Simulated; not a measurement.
# Reading a saddle point

A first-order saddle point of CH$_{5}$NOS, closed shell, PBE0-D4/def2-TZVP, with one imaginary mode of 582i cm⁻¹:

```xyz
9
angstrom
H 0.0294 -0.8886 -0.4097
S 0.5250 -0.0266 -1.7474
C 0.4001 1.4251 -0.8234
H 0.6686 2.3311 -1.3941
O 0.0589 1.5409 0.3468
H -0.3346 -0.1166 1.0669
N -0.3539 -1.1103 0.7811
H -1.2890 -1.4932 0.8506
H 0.2954 -1.6616 1.3292
```

Program: an electronic-structure code. Basis: def2-TZVPP and def2-QZVPP. Cores are frozen in the correlated methods. Extrapolation: Hartree–Fock as exp(−7.88 √X), correlation as X^−2.97.

(1) Which contacts change along the imaginary mode, and what lies on either side? (A judgement: the text doesn't fix the answer.)

(2) Which side is lower, and how far does the saddle lie above each? (To be estimated.)

T1 diagnostic: at most 0.017.

Answers

(1) Computed: The step is CH₂OS ([O][CH][SH]) + NH₃ → CH₂OS ([OH][CH][S]) + NH₃, with the molecules in contact on both sides. Shortening one way: H1–N7, O5–H6; lengthening the same way: H1–S2, H6–N7.
| pair | one side (Å) | saddle (Å) | other side (Å) |
| --- | --- | --- | --- |
| H1–N7 | 1.88 | 1.27 | 1.02 |
| O5–H6 | 2.25 | 1.85 | 1.03 |
| H1–S2 | 1.39 | 1.67 | 2.70 |
| H6–N7 | 1.02 | 1.03 | 1.62 |

(2) The calculation gives: The side with H1–N7, O5–H6 short is lower by 0.206 eV; the saddle lies 0.439 eV above it and 0.233 eV above the other (CCSD(T) at an estimated basis limit (MP2 extrapolated from triple and quadruple zeta, plus CCSD(T) − MP2 in triple zeta); electronic energies).

Labels in which every atom is bracketed show which atoms are joined, not bond orders.

For scale, one of the runs: CCSD(T)/def2-TZVPP, 205 basis functions (an equivalent command: `dft run in.yaml --threads 4`). Hardware: 4 CPU threads, shared host. Wall time 52 s; peak host memory 2.7 GiB.
